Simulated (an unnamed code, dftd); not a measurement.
System: C2H3O2, charge 0, doublet. C2H3O2 (SMILES CC([O])=O, doublet).
B3LYP-D3(BJ)/def2-TZVP minimum from the unnamed code, with a long C-C bond and a wide O-C-O angle (this radical has several close-lying electronic states, and the values hold for this structure only):
```xyz
7

C     -0.2571     0.1715    -0.0005
O      0.2583     1.2978    -0.0129
O     -1.3300    -0.3709     0.0089
C      1.0547    -0.8686     0.0036
H      1.9946    -0.3339    -0.0052
H      0.9005    -1.4416     0.9132
H      0.8930    -1.4581    -0.8941
```
Charge 0, spin multiplicity 2.

Property: atomisation energy (electronic, to ground-state atoms), in kcal/mol. Open shells are spin-unrestricted; no spin-orbit coupling. Correlated methods leave the cores frozen. Rows without X2C or -DK are non-relativistic. CBS(X,Y): correlation extrapolated as X^-3, Hartree-Fock from the larger set. A bracket is a step between two methods taken in the basis named. Functionals run without relativity, which enters their misses. '+ core + X2C': CCSD(T) terms for core correlation (cc-pwCVTZ) and scalar relativity (cc-pVTZ-DK). Where a partner has so few electrons that a lower coupled-cluster level is exact, that level stands in. The T1 diagnostic of C2H3O2 (CC([O])=O, doublet) reaches 0.048 in the sets run.

Compared with CCSD(T)/CBS(cc-pVTZ,cc-pVQZ) + [CCSDT(Q) - CCSD(T)]/cc-pVDZ + core + X2C (unnamed code): 681.8 kcal/mol.

Costs are rough ratios of core time, to one figure, on one kind of shared machine, summed over the single points of the molecules; atoms, geometries and frequencies are left out. The first row took roughly 5 core seconds; short runs hold start-up time.

| level | program | cost relative to the first row |
|---|---|---|
| PBE0/def2-TZVPD | unnamed code | 1 |
| B3LYP-D3(BJ)/def2-TZVPD | unnamed code + dftd3 | 1 |
| CAM-B3LYP-D4/def2-TZVPD | unnamed code + dftd4 | 1 |
| CCSD(T)/cc-pVDZ | unnamed code | 8 |
| CCSD(T)/cc-pVTZ | unnamed code | 60 |
| CCSDT(Q)/cc-pVDZ | unnamed code | 200 |

### Question
How far does each row lie from the composite value, and can the three functionals be ranked by it?

### Answer
The differences are below. They don't rank the three functionals: with so large a T1, the composite itself is too uncertain to separate values this close.
```
level                    difference (kcal/mol)
-----------------------  ---------------------
PBE0/def2-TZVPD                            4.2
B3LYP-D3(BJ)/def2-TZVPD                    2.9
CAM-B3LYP-D4/def2-TZVPD                    2.6
CCSD(T)/cc-pVDZ                          -59.5
CCSD(T)/cc-pVTZ                          -23.8
CCSDT(Q)/cc-pVDZ                         -56.7
```
